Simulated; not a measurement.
Saddle point of CH4O3, closed shell (CH₂O₂ ([O][CH][OH]) + H₂O → CH₂O₂ ([O][CH][OH]) + H₂O; bonds formed: H1–O7, O5–H6; bonds broken: H1–O2, H6–O7), PBE0-D4/def2-TZVP structure:

H1  (-0.866, 0.135, 0.481)
O2  (-0.662, -1.085, 0.122)
C3  (0.396, -0.994, -0.553)
H4  (0.802, -1.914, -0.992)
O5  (1.024, 0.078, -0.759)
H6  (0.306, 0.943, -0.131)
O7  (-0.620, 1.262, 0.478)
H8  (-0.379, 1.576, 1.355)
(Å)

Energies are electronic, without zero-point energy. Barriers and step energies count from the start structure reached by relaxing down the imaginary mode; all methods use the PBE0-D4 structures, on which another method's saddle can fall below an end. Basis: def2-TZVPP, with def2-QZVPP for the basis limit; cores frozen in the correlated methods. B3LYP uses VWN-RPA correlation. Extrapolation: Hartree–Fock as exp(−7.88 √X), correlation as X^−2.97.

```csv
method,barrier (kcal/mol),step energy (kcal/mol)
SPW92,?,0.00
PBE-D4,8.74,0.00
BLYP-D4,11.70,0.00
r2SCAN-D4,10.07,0.00
B97M-V,15.65,0.00
PBE0-D4,?,0.00
B3LYP-D4,13.63,0.00
r2SCAN0-D4,12.35,0.00
BHLYP-D4,17.29,0.00
CAM-B3LYP-D4,13.31,0.00
wB97X-V,14.11,0.00
wB97M-V,14.66,0.00
B2PLYP,?,0.00
PBE-QIDH,13.35,0.00
RPA on PBE,14.22,0.00
HF,26.33,0.00
MP2,13.33,0.00
CCSD,17.09,0.00
CCSD(T),14.97,0.00
```

(1) Fill in the withheld barriers. (An estimate is asked for; the value comes from the calculation.)

No T1 diagnostic of these runs exceeds 0.016.

Answers

(1) Computed: B2PLYP 14.16; SPW92 1.52; PBE0-D4 11.66 kcal/mol. Each is the energy of the saddle less that of the start structure, by the same method.

For comparison, the barrier by CCSD(T) at an estimated basis limit (MP2 extrapolated from triple and quadruple zeta, plus CCSD(T) − MP2 in triple zeta) is 15.43 kcal/mol.

Labels in which every atom is bracketed show which atoms are joined, not bond orders.

For scale, one of the runs: CCSD(T)/def2-TZVPP, 180 basis functions, launched by `dft run in.yaml --threads 2 --pin off --events-out ev --progress --plain --max-ram 4352MiB`. The run took 20 s on 2 CPU threads (shared host), with 2 GiB of host memory at its peak.
